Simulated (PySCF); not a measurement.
**Complexes of ammonia**

Gas-phase complexes of ammonia, each in one structure from a short search with a few starts, optimised by PBE0-D3(BJ)/def2-SVPD or PBE0-D3(BJ)/def2-TZVPD; other ways of binding may lie lower. Energies in kcal/mol, wB97M-D3(BJ)/def2-TZVPD, counterpoise-corrected (PySCF): interaction is complex less parts frozen as they stand in it, binding adds what it costs to deform them. Contacts are written partner···ammonia; electrostatic, Pauli and orbital are terms of the uncorrected same energy, whose rest is dispersion or correlation.

2 other partners are left out, for which the search missed the form known or expected to bind best.

Frequency runs check only 2 of the 6 structures; an imaginary mode is left, so that the point isn't a minimum, in the complex with hydrogen sulfide (16i cm⁻¹). 1 further partner within 0.25 kcal/mol of a listed one is not ranked.

(1) Order these partners of ammonia by binding energy, strongest first: PH2F, ethylene, methanol, dimethyl sulfide, Ca2+, hydrogen sulfide.

Results:

(1) Ca2+ (-65.9), PH2F (-6.9), methanol (-6.6), dimethyl sulfide (-3.8), hydrogen sulfide (-3.3), ethylene (-1.2).
```tsv
partner	contact	distance (Å)	binding	interaction	electrostatic	Pauli	orbital
Ca2+	Ca···N	2.36	-65.9	-66.3	-64.8	34.6	-34.8
PH2F	P···N	2.54	-6.9	-7.2	-22.0	28.0	-11.8
methanol	H···N	1.92	-6.6	-6.9	-12.9	12.5	-5.7
dimethyl sulfide	S···H	2.56	-3.8	-3.8	-5.8	5.9	-2.3
hydrogen sulfide	H···N	2.12	-3.3	-3.4	-8.0	9.3	-4.1
ethylene	H···N	2.58	-1.2	-1.3	-2.1	1.9	-0.8
```

Multiply charged ions in the gas phase bind far more strongly than in solution.

Run times: 9 timed runs behind this (inputs of 5 to 13 atoms) took 6.3 s to 2.2 min of wall time each (median 24 s), on one thread of various AMD EPYC and Arm Neoverse processors. The hosts were shared with other jobs, which can slow a run.
